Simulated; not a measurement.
# CH₆NS radical: a reaction over two bond lengths

Aim: map the energy of CH6NS, spin multiplicity 2 over two coordinates, and find its wells, ridges and stiffness.

Program: an electronic-structure code. Level of theory: UKS r2SCAN-D4/def2-SVP. These are calculated values, not measurements.

### Step 1. Reference run: CH6NS radical, relaxed

The input, input.yaml:

```yaml
crystal:
  periodic: [false, false, false]
  atoms:
    - { symbol: H, position_ang: [-0.368392, -0.502108, -1.187566] }
    - { symbol: "N", position_ang: [-0.510162, 0.663345, -0.555836] }
    - { symbol: C, position_ang: [0.402597, 0.868863, 0.543595] }
    - { symbol: S, position_ang: [-0.609943, -2.251843, -0.881585] }
    - { symbol: H, position_ang: [-1.489473, 0.663343, -0.225539] }
    - { symbol: H, position_ang: [0.218321, 0.220764, 1.432482] }
    - { symbol: H, position_ang: [0.317242, 1.922036, 0.899966] }
    - { symbol: H, position_ang: [1.448438, 0.714678, 0.209724] }
    - { symbol: H, position_ang: [0.591272, -2.299178, -0.23534] }
magnetization:
  spin_polarized: true
  initial_magnetization: 1
basis:
  gaussian: { orbitals: def2-SVP }
hamiltonian:
  xc: r2scan
  dispersion: d4
output:
  forces: true
relax:
  f_tol: 0.02
  max_steps: 120
  constraints: [{ distance: [0, 3] }, { distance: [0, 1] }]
  escape_saddle: false
```

The run is started by

```bash
dft run input.yaml --threads 1 --pin off --max-ram 2560MiB --backend cpu --events-out ev --progress --plain --runs-dir out
```

The program printed, shortened:

```text
Warning: RAYON_NUM_THREADS=1 ignored (pool sized by the plan → 1); use --threads N
[...]
Functional definition: r2SCAN
[...]
883 factors; their error is unknown
[...]
mean field -13450.53613065 eV, -494.2980857007 hartree, gradient 4.6e-5 eV, S^2 0.759634; 1 other end points of the search recorded, 0 dependent functions left out
[...]
reference -13450.53613986 eV, -494.2980860389 hartree; 18, 17 occupied and 58, 59 virtual orbitals, 883 factors
relax step   1: F+E_penalty+E_count = -13450.56714405 eV  Δ(F+E_penalty+E_count) = +0.000e0 eV  max|allowed force component| = 3.028e-1 eV/Å  Δτ_max = 0.0000 Å  (48 SCF iters, accepted)
[...]
relax step   2: F+E_penalty+E_count = -13450.57483867 eV  Δ(F+E_penalty+E_count) = -7.695e-3 eV  max|allowed force component| = 1.007e-1 eV/Å  Δτ_max = 0.0308 Å  (37 SCF iters, accepted)
[...]
relax step   3: F+E_penalty+E_count = -13450.57555326 eV  Δ(F+E_penalty+E_count) = -7.146e-4 eV  max|allowed force component| = 1.541e-2 eV/Å  Δτ_max = 0.0206 Å  (37 SCF iters, accepted)
  distance H 0 - S 3 held at 1.792636 Å   reaction = +9.6329e-1 eV/Å
  distance H 0 - N 1 held at 1.333215 Å   reaction = +2.4492e0 eV/Å
883 factors; their error is unknown
[...]
mean field -13450.54443003 eV, -494.2983906972 hartree, gradient 2.4e-5 eV, S^2 0.759716; 2 other end points of the search recorded, 0 dependent functions left out
[...]
reference -13450.54443915 eV, -494.2983910323 hartree; 18, 17 occupied and 58, 59 virtual orbitals, 883 factors
Total energy: -13450.57556238 eV, -494.2995347900 hartree
Atom 0 at    -0.364545    -0.494992    -1.187435 Å, force    -0.405976     1.211445     1.313660 eV/Å
Atom 1 at    -0.508062     0.672929    -0.560678 Å, force     0.260415    -2.143261    -1.162297 eV/Å
Atom 2 at     0.403079     0.858943     0.539096 Å, force     0.008533     0.002688     0.009124 eV/Å
Atom 3 at    -0.606866    -2.240133    -0.856815 Å, force     0.140422     0.942840    -0.169185 eV/Å
Atom 4 at    -1.477749     0.660292    -0.225726 Å, force    -0.008574     0.001693    -0.000165 eV/Å
Atom 5 at     0.215248     0.197009     1.404985 Å, force    -0.003106    -0.008947     0.005949 eV/Å
Atom 6 at     0.311403     1.898004     0.906653 Å, force    -0.001788     0.007042     0.002851 eV/Å
Atom 7 at     1.440192     0.714676     0.202173 Å, force     0.009865    -0.000180    -0.002562 eV/Å
Atom 8 at     0.587199    -2.266829    -0.222353 Å, force     0.000208    -0.013320     0.002624 eV/Å
Dipole moment:     0.164999     0.466636     0.402546 e Å
```

Wall time 23 s (1 thread of Arm Neoverse V2, shared host); peak memory 0.19 GiB.

Along the way:

| step | energy from step 1 (eV) | largest force component (eV/Å) |
| --- | --- | --- |
| 1 | 0.0000 | 0.3028 |
| 2 | -0.0077 | 0.1007 |
| 3 | -0.0084 | 0.0154 |

Distances of close pairs at the start and the end, largest changes first:

| bond | before (Å) | after (Å) | change (Å) |
| --- | --- | --- | --- |
| S4–H9 | 1.365 | 1.352 | -0.012 |
| C3–H6 | 1.115 | 1.106 | -0.009 |
| C3–H7 | 1.115 | 1.106 | -0.009 |
| C3–H8 | 1.109 | 1.100 | -0.009 |
| N2–H5 | 1.034 | 1.026 | -0.008 |
| N2–C3 | 1.444 | 1.440 | -0.003 |

### Step 2. The grid

First coordinate, distance H1–S4 (bond that forms): 7 values from 1.224 to 2.724 Å. Second coordinate, distance H1–N2 (bond that breaks): 7 values from 0.918 to 2.718 Å.

Relaxed at each point: all other coordinates. Energies count from a guessed transition structure relaxed with its forming and breaking bonds held. Points are written as (first, second).

Of the runs on the grid, 3 are shown in the steps below; the others differ only in the two coordinates.

### Step 3. The run at (1.604 Å, 1.374 Å)

The input, input.yaml:

```yaml
crystal:
  periodic: [false, false, false]
  atoms:
    - { symbol: H, position_ang: [-0.377995, -0.575942, -1.175984] }
    - { symbol: "N", position_ang: [-0.498631, 0.654105, -0.575729] }
    - { symbol: C, position_ang: [0.398954, 0.867376, 0.530407] }
    - { symbol: S, position_ang: [-0.599428, -2.132872, -0.860147] }
    - { symbol: H, position_ang: [-1.464683, 0.664386, -0.229196] }
    - { symbol: H, position_ang: [0.235326, 0.174472, 1.3773] }
    - { symbol: H, position_ang: [0.292418, 1.888633, 0.943186] }
    - { symbol: H, position_ang: [1.441788, 0.760569, 0.195893] }
    - { symbol: H, position_ang: [0.572152, -2.300828, -0.20583] }
magnetization:
  spin_polarized: true
  initial_magnetization: 1
basis:
  gaussian: { orbitals: def2-SVP }
hamiltonian:
  xc: r2scan
  dispersion: d4
output:
  forces: true
relax:
  f_tol: 0.02
  max_steps: 50
  escape_saddle: false
  constraints: [{ distance: [0, 3] }, { distance: [0, 1] }]
```

The run is started by

```bash
dft run input.yaml --threads 1 --pin off --max-ram 2560MiB --backend cpu --events-out ev --progress --plain --runs-dir out
```

The program printed:

```text
Warning: RAYON_NUM_THREADS=1 ignored (pool sized by the plan → 1); use --threads N
The last accepted step is kept in <dir> (removed where the run ends without a failure and the disk answers)
Engine: dft, aarch64-unknown-linux-gnu
[... 1 set-up line as earlier in the session ...]
  parameter k0 = 0.174
  parameter k1 = 0.065
  parameter a1 = 4.9479
  exchange = r2scan_x(k0 = k0, k1 = k1, a1 = a1)
  correlation = r2scan_c
883 factors; their error is unknown
mean field evaluation 1: about -13440.2662 eV, gradient 4.3e1 eV
mean field evaluation 2: about -13366.5267 eV, gradient 1.0e2 eV
mean field evaluation 4: about -13448.4708 eV, gradient 2.0e1 eV
mean field evaluation 8: about -13450.6563 eV, gradient 3.4e-1 eV
mean field evaluation 16: about -13450.6081 eV, gradient 1.4e-3 eV
mean field -13450.60813454 eV, -494.3007317946 hartree, gradient 3.7e-5 eV, S^2 0.757840; 1 other end points of the search recorded, 0 dependent functions left out
the calculation of the forces begins
reference -13450.60814363 eV, -494.3007321287 hartree; 18, 17 occupied and 58, 59 virtual orbitals, 883 factors
relax step   1: F+E_penalty+E_count = -13450.63973904 eV  Δ(F+E_penalty+E_count) = +0.000e0 eV  max|allowed force component| = 2.998e-1 eV/Å  Δτ_max = 0.0000 Å  (47 SCF iters, accepted)
  distance H 0 - S 3 held at 1.604000 Å   reaction = +4.0621e-1 eV/Å
  distance H 0 - N 1 held at 1.374000 Å   reaction = +9.9718e-1 eV/Å
these checks for a lower state are left out or cut short: starts, cluster_reference, orbital_swaps, neighbouring_geometries, increment
883 factors; their error is unknown
mean field evaluation 32: about -13450.6249 eV, gradient 1.4e-5 eV
mean field -13450.62487322 eV, -494.3013469297 hartree, gradient 1.4e-5 eV, S^2 0.757967; 0 other end points of the search recorded, 0 dependent functions left out
the calculation of the forces begins
reference -13450.62488230 eV, -494.3013472634 hartree; 18, 17 occupied and 58, 59 virtual orbitals, 883 factors
relax step   2: F+E_penalty+E_count = -13450.65638879 eV  Δ(F+E_penalty+E_count) = -1.665e-2 eV  max|allowed force component| = 2.641e-1 eV/Å  Δτ_max = 0.1004 Å  (35 SCF iters, accepted)
  distance H 0 - S 3 held at 1.604000 Å   reaction = +6.0181e-1 eV/Å
  distance H 0 - N 1 held at 1.374000 Å   reaction = +1.1073e0 eV/Å
these checks for a lower state are left out or cut short: starts, cluster_reference, orbital_swaps, neighbouring_geometries, increment
883 factors; their error is unknown
mean field -13450.62949101 eV, -494.3015166305 hartree, gradient 1.7e-5 eV, S^2 0.757934; 0 other end points of the search recorded, 0 dependent functions left out
the calculation of the forces begins
reference -13450.62950011 eV, -494.3015169648 hartree; 18, 17 occupied and 58, 59 virtual orbitals, 883 factors
relax step   3: F+E_penalty+E_count = -13450.66098958 eV  Δ(F+E_penalty+E_count) = -4.601e-3 eV  max|allowed force component| = 1.002e-1 eV/Å  Δτ_max = 0.0331 Å  (36 SCF iters, accepted)
  distance H 0 - S 3 held at 1.604000 Å   reaction = +5.6954e-1 eV/Å
  distance H 0 - N 1 held at 1.374000 Å   reaction = +1.1001e0 eV/Å
these checks for a lower state are left out or cut short: starts, cluster_reference, orbital_swaps, neighbouring_geometries, increment
883 factors; their error is unknown
mean field -13450.63045076 eV, -494.3015519008 hartree, gradient 1.8e-5 eV, S^2 0.757923; 0 other end points of the search recorded, 0 dependent functions left out
the calculation of the forces begins
reference -13450.63045987 eV, -494.3015522355 hartree; 18, 17 occupied and 58, 59 virtual orbitals, 883 factors
relax step   4: F+E_penalty+E_count = -13450.66192402 eV  Δ(F+E_penalty+E_count) = -9.344e-4 eV  max|allowed force component| = 1.463e-2 eV/Å  Δτ_max = 0.0200 Å  (36 SCF iters, accepted)
  distance H 0 - S 3 held at 1.604000 Å   reaction = +5.7301e-1 eV/Å
  distance H 0 - N 1 held at 1.374000 Å   reaction = +1.1063e0 eV/Å
these checks for a lower state are left out or cut short: starts, cluster_reference, orbital_swaps, neighbouring_geometries, increment
883 factors; their error is unknown
mean field -13450.63084164 eV, -494.3015662653 hartree, gradient 1.6e-5 eV, S^2 0.757913; 0 other end points of the search recorded, 0 dependent functions left out
the calculation of the forces begins
reference -13450.63085075 eV, -494.3015666001 hartree; 18, 17 occupied and 58, 59 virtual orbitals, 883 factors
relax step   5: F+E_penalty+E_count = -13450.66229877 eV  Δ(F+E_penalty+E_count) = -3.748e-4 eV  max|allowed force component| = 1.386e-2 eV/Å  Δτ_max = 0.0215 Å  (36 SCF iters, accepted)
  distance H 0 - S 3 held at 1.604000 Å   reaction = +5.8131e-1 eV/Å
  distance H 0 - N 1 held at 1.374000 Å   reaction = +1.1083e0 eV/Å
these checks for a lower state are left out or cut short: starts, cluster_reference, orbital_swaps, neighbouring_geometries, increment
883 factors; their error is unknown
mean field -13450.63102358 eV, -494.3015729515 hartree, gradient 1.6e-5 eV, S^2 0.757905; 0 other end points of the search recorded, 0 dependent functions left out
the calculation of the forces begins
reference -13450.63103269 eV, -494.3015732864 hartree; 18, 17 occupied and 58, 59 virtual orbitals, 883 factors
relax step   6: F+E_penalty+E_count = -13450.66248111 eV  Δ(F+E_penalty+E_count) = -1.823e-4 eV  max|allowed force component| = 1.017e-2 eV/Å  Δτ_max = 0.0211 Å  (36 SCF iters, accepted)
  distance H 0 - S 3 held at 1.604000 Å   reaction = +5.8624e-1 eV/Å
  distance H 0 - N 1 held at 1.374000 Å   reaction = +1.1078e0 eV/Å
883 factors; their error is unknown
mean field evaluation 64: about -13361.1483 eV, gradient 1.1e2 eV
mean field -13450.63102358 eV, -494.3015729515 hartree, gradient 2.2e-5 eV, S^2 0.757905; 2 other end points of the search recorded, 0 dependent functions left out
the calculation of the forces begins
reference -13450.63103269 eV, -494.3015732864 hartree; 18, 17 occupied and 58, 59 virtual orbitals, 883 factors
Total energy: -13450.66249022 eV, -494.3027293291 hartree
Atom 0 at    -0.415852    -0.609291    -1.107110 Å, force    -0.124586     0.435132     0.522148 eV/Å
Atom 1 at    -0.501409     0.646491    -0.556141 Å, force     0.060489    -1.013514    -0.446059 eV/Å
Atom 2 at     0.398822     0.861951     0.544878 Å, force    -0.007280    -0.004165     0.004099 eV/Å
Atom 3 at    -0.584873    -2.189250    -0.888075 Å, force     0.051606     0.579307    -0.082150 eV/Å
Atom 4 at    -1.471790     0.710459    -0.223068 Å, force     0.003114    -0.002349    -0.000281 eV/Å
Atom 5 at     0.173355     0.245729     1.436462 Å, force     0.004332     0.007051    -0.004878 eV/Å
Atom 6 at     0.330483     1.918848     0.867507 Å, force     0.009664    -0.007103    -0.001000 eV/Å
Atom 7 at     1.437227     0.669893     0.233830 Å, force    -0.005518     0.003460     0.004981 eV/Å
Atom 8 at     0.633938    -2.254931    -0.308383 Å, force     0.008180     0.002180     0.003140 eV/Å
Dipole moment:     0.152361     0.499623     0.427408 e Å
```

It took 38 s on 1 thread of Arm Neoverse V2, shared host; peak memory 0.19 GiB.

The steps of the relaxation:

| step | energy from step 1 (eV) | largest force component (eV/Å) |
| --- | --- | --- |
| 1 | 0.0000 | 0.2998 |
| 2 | -0.0166 | 0.2641 |
| 3 | -0.0213 | 0.1002 |
| 4 | -0.0222 | 0.0146 |
| 5 | -0.0226 | 0.0139 |
| 6 | -0.0227 | 0.0102 |

Close pairs (by a distance rule), those that changed most:

| bond | before (Å) | after (Å) | change (Å) |
| --- | --- | --- | --- |
| N2–C3 | 1.440 | 1.438 | -0.002 |
| N2–H5 | 1.026 | 1.028 | +0.002 |
| S4–H9 | 1.352 | 1.351 | -0.001 |
| C3–H6 | 1.106 | 1.107 | +0.001 |
| C3–H8 | 1.100 | 1.101 | +0.001 |
| C3–H7 | 1.107 | 1.107 | +0.000 |
| H1–S4 | 1.604 | 1.604 | +0.000 |

That is −2.0 kcal/mol from the zero.

### Step 4. Grid point (1.855 Å, 1.374 Å)

The input, input.yaml:

```yaml
crystal:
  periodic: [false, false, false]
  atoms:
    - { symbol: H, position_ang: [-0.353898, -0.485478, -1.21511] }
    - { symbol: "N", position_ang: [-0.512996, 0.707254, -0.551819] }
    - { symbol: C, position_ang: [0.407989, 0.860072, 0.544865] }
    - { symbol: S, position_ang: [-0.612504, -2.285291, -0.847931] }
    - { symbol: H, position_ang: [-1.483923, 0.660226, -0.223591] }
    - { symbol: H, position_ang: [0.214742, 0.195223, 1.407322] }
    - { symbol: H, position_ang: [0.311192, 1.900398, 0.9075] }
    - { symbol: H, position_ang: [1.44273, 0.714324, 0.20135] }
    - { symbol: H, position_ang: [0.586568, -2.266828, -0.222685] }
magnetization:
  spin_polarized: true
  initial_magnetization: 1
basis:
  gaussian: { orbitals: def2-SVP }
hamiltonian:
  xc: r2scan
  dispersion: d4
output:
  forces: true
relax:
  f_tol: 0.02
  max_steps: 50
  escape_saddle: false
  constraints: [{ distance: [0, 3] }, { distance: [0, 1] }]
```

The run is started by

```bash
dft run input.yaml --threads 1 --pin off --max-ram 2560MiB --backend cpu --events-out ev --progress --plain --runs-dir out
```

The program printed, shortened:

```text
Warning: RAYON_NUM_THREADS=1 ignored (pool sized by the plan → 1); use --threads N
[...]
[... 1 set-up line as earlier in the session ...]
[...]
883 factors; their error is unknown
[...]
mean field -13450.36320849 eV, -494.2917309285 hartree, gradient 2.5e-5 eV, S^2 0.761552; 1 other end points of the search recorded, 0 dependent functions left out
[...]
reference -13450.36321764 eV, -494.2917312647 hartree; 18, 17 occupied and 58, 59 virtual orbitals, 883 factors
relax step   1: F+E_penalty+E_count = -13450.39439025 eV  Δ(F+E_penalty+E_count) = +0.000e0 eV  max|allowed force component| = 1.721e-1 eV/Å  Δτ_max = 0.0000 Å  (48 SCF iters, accepted)
[...]
relax step   4: F+E_penalty+E_count = -13450.39993114 eV  Δ(F+E_penalty+E_count) = -2.200e-4 eV  max|allowed force component| = 1.985e-2 eV/Å  Δτ_max = 0.0101 Å  (38 SCF iters, accepted)
[...]
Total energy: -13450.40017685 eV, -494.2930894907 hartree
Atom 0 at    -0.350299    -0.485018    -1.235251 Å, force    -0.494460     1.209830     1.627876 eV/Å
Atom 1 at    -0.505622     0.703456    -0.563478 Å, force     0.309517    -2.400895    -1.363749 eV/Å
Atom 2 at     0.406300     0.868960     0.539103 Å, force     0.010854     0.005766     0.014871 eV/Å
Atom 3 at    -0.623606    -2.274521    -0.830272 Å, force     0.173831     1.193170    -0.271661 eV/Å
Atom 4 at    -1.474092     0.664123    -0.225890 Å, force    -0.000542    -0.001286    -0.000207 eV/Å
Atom 5 at     0.234631     0.171623     1.380749 Å, force     0.001376     0.005238    -0.006626 eV/Å
Atom 6 at     0.292018     1.892279     0.944638 Å, force    -0.000828    -0.010498    -0.004597 eV/Å
Atom 7 at     1.445676     0.760164     0.194615 Å, force    -0.007108    -0.000162     0.002002 eV/Å
Atom 8 at     0.574895    -2.301165    -0.204313 Å, force     0.007359    -0.001162     0.002091 eV/Å
Dipole moment:     0.172805     0.464764     0.396477 e Å
```

Run time: 32 s. Hardware: 1 thread of Arm Neoverse V2, shared host; peak memory 0.19 GiB.

Along the way:

| step | energy from step 1 (eV) | largest force component (eV/Å) |
| --- | --- | --- |
| 1 | 0.0000 | 0.1721 |
| 2 | -0.0015 | 0.0866 |
| 3 | -0.0053 | 0.0387 |
| 4 | -0.0055 | 0.0198 |
| 5 | -0.0058 | 0.0149 |

Close pairs (by a distance rule), those that changed most:

| bond | before (Å) | after (Å) | change (Å) |
| --- | --- | --- | --- |
| C3–H7 | 1.106 | 1.107 | +0.001 |
| C3–H6 | 1.106 | 1.106 | +0.000 |
| C3–H8 | 1.100 | 1.100 | +0.000 |
| N2–H5 | 1.026 | 1.026 | +0.000 |
| N2–C3 | 1.440 | 1.440 | +0.000 |
| S4–H9 | 1.352 | 1.352 | -0.000 |

On the map this point reads 4.0 kcal/mol.

### Step 5. The run at (2.128 Å, 1.110 Å)

The input, input.yaml:

```yaml
crystal:
  periodic: [false, false, false]
  atoms:
    - { symbol: H, position_ang: [-0.318114, -0.237699, -1.202177] }
    - { symbol: "N", position_ang: [-0.523197, 0.645035, -0.561223] }
    - { symbol: C, position_ang: [0.411377, 0.810799, 0.529287] }
    - { symbol: S, position_ang: [-0.612319, -2.308539, -0.810452] }
    - { symbol: H, position_ang: [-1.498854, 0.587122, -0.261076] }
    - { symbol: H, position_ang: [0.251203, 0.132787, 1.389024] }
    - { symbol: H, position_ang: [0.294215, 1.847368, 0.889646] }
    - { symbol: H, position_ang: [1.442714, 0.689561, 0.165688] }
    - { symbol: H, position_ang: [0.552875, -2.166532, -0.138815] }
magnetization:
  spin_polarized: true
  initial_magnetization: 1
basis:
  gaussian: { orbitals: def2-SVP }
hamiltonian:
  xc: r2scan
  dispersion: d4
output:
  forces: true
relax:
  f_tol: 0.02
  max_steps: 50
  escape_saddle: false
  constraints: [{ distance: [0, 3] }, { distance: [0, 1] }]
```

The run is started by

```bash
dft run input.yaml --threads 1 --pin off --max-ram 2560MiB --backend cpu --events-out ev --progress --plain --runs-dir out
```

The program printed, shortened:

```text
Warning: RAYON_NUM_THREADS=1 ignored (pool sized by the plan → 1); use --threads N
[...]
[... 1 set-up line as earlier in the session ...]
[...]
883 factors; their error is unknown
[...]
mean field -13450.99323582 eV, -494.3148840058 hartree, gradient 9.6e-6 eV, S^2 0.755853; 4 other end points of the search recorded, 0 dependent functions left out
[...]
reference -13450.99324492 eV, -494.3148843400 hartree; 18, 17 occupied and 58, 59 virtual orbitals, 883 factors
relax step   1: F+E_penalty+E_count = -13451.02410013 eV  Δ(F+E_penalty+E_count) = +0.000e0 eV  max|allowed force component| = 2.685e-1 eV/Å  Δτ_max = 0.0000 Å  (85 SCF iters, accepted)
[...]
relax step   5: F+E_penalty+E_count = -13451.05079047 eV  Δ(F+E_penalty+E_count) = -5.532e-4 eV  max|allowed force component| = 7.105e-2 eV/Å  Δτ_max = 0.0242 Å  (41 SCF iters, accepted)
[...]
Total energy: -13451.05123636 eV, -494.3170154861 hartree
Atom 0 at    -0.257668    -0.201836    -1.274649 Å, force    -0.510412     1.589326     1.382637 eV/Å
Atom 1 at    -0.505597     0.632972    -0.586370 Å, force     0.488034    -1.658885    -1.370919 eV/Å
Atom 2 at     0.413892     0.816022     0.515165 Å, force     0.016797    -0.003126     0.000281 eV/Å
Atom 3 at    -0.687263    -2.213542    -0.729789 Å, force     0.019355     0.069500    -0.017292 eV/Å
Atom 4 at    -1.472030     0.499479    -0.285526 Å, force    -0.000734    -0.000790    -0.001287 eV/Å
Atom 5 at     0.340189     0.051521     1.311394 Å, force     0.001341     0.004791    -0.000604 eV/Å
Atom 6 at     0.227479     1.798085     0.981950 Å, force    -0.001170    -0.003655     0.001413 eV/Å
Atom 7 at     1.447264     0.821980     0.137464 Å, force    -0.007392     0.003811     0.005697 eV/Å
Atom 8 at     0.493634    -2.204780    -0.069737 Å, force    -0.005819    -0.000971     0.000075 eV/Å
Dipole moment:     0.197540     0.358359     0.282771 e Å
```

Run time: 45 s. Hardware: 1 thread of Arm Neoverse V2, shared host; peak memory 0.2 GiB.

That is −11.0 kcal/mol from the zero.

### Step 6. Energy over the grid

33 points were computed, and 16 have no value (skipped by design, atoms too close, or no result). Energies in kcal/mol, from a guessed transition structure relaxed with its forming and breaking bonds held:

| distance H1–N2 (bond that breaks) (Å) ↓, distance H1–S4 (bond that forms) (Å) → | 1.224 | 1.384 | 1.604 | 1.855 | 2.128 | 2.418 | 2.724 |
| --- | --- | --- | --- | --- | --- | --- | --- |
| 2.718 | – | – | – | – | – | – | – |
| 2.351 | – | – | 10.4 | 32.2 | 55.1 | – | – |
| 2.002 | 5.5 | −2.2 | 7.9 | 28.4 | 48.9 | 63.2 | – |
| 1.675 | 9.3 | −1.3 | 4.6 | 19.7 | 34.9 | 45.2 | – |
| 1.374 | 18.7 | 1.0 | −2.0 | 4.0 | 11.1 | 15.7 | – |
| 1.110 | 39.6 | 10.7 | −5.5 | −10.5 | −11.0 | −10.3 | – |
| 0.918 | 79.4 | 39.7 | 12.9 | −0.1 | −5.3 | −7.0 | – |

On the same grid, ⟨S²⟩ (ħ²):

| distance H1–N2 (bond that breaks) (Å) ↓, distance H1–S4 (bond that forms) (Å) → | 1.224 | 1.384 | 1.604 | 1.855 | 2.128 | 2.418 | 2.724 |
| --- | --- | --- | --- | --- | --- | --- | --- |
| 2.718 | – | – | – | – | – | – | – |
| 2.351 | – | – | 0.76 | 0.76 | 0.76 | – | – |
| 2.002 | 0.76 | 0.76 | 0.76 | 0.76 | 0.79 | 1.02 | – |
| 1.675 | 0.76 | 0.76 | 0.76 | 0.76 | 0.79 | 0.83 | – |
| 1.374 | 0.76 | 0.76 | 0.76 | 0.76 | 0.76 | 0.76 | – |
| 1.110 | 0.76 | 0.76 | 0.76 | 0.76 | 0.76 | 0.76 | – |
| 0.918 | 0.75 | 0.75 | 0.75 | 0.75 | 0.75 | 0.75 | – |

### Step 7. What came out

| quantity | value |
| --- | --- |
| lowest point | (2.128 Å, 1.110 Å), −11.0 kcal/mol |
| highest computed point (blank points may lie higher) | (1.224 Å, 0.918 Å), 90.4 kcal/mol above the lowest |
| ⟨S²⟩ (ħ²) | 0.75 at (2.128 Å, 0.918 Å) to 1.02 at (2.418 Å, 2.002 Å); 0.76 at the lowest point |
| time for the whole task | 39 min on 1 thread, shared host |

In words: The lowest computed point is at (2.128 Å, 1.110 Å), −11.0 kcal/mol from a guessed transition structure relaxed with its forming and breaking bonds held. The highest computed point, (1.224 Å, 0.918 Å), lies 90.4 kcal/mol above the lowest.
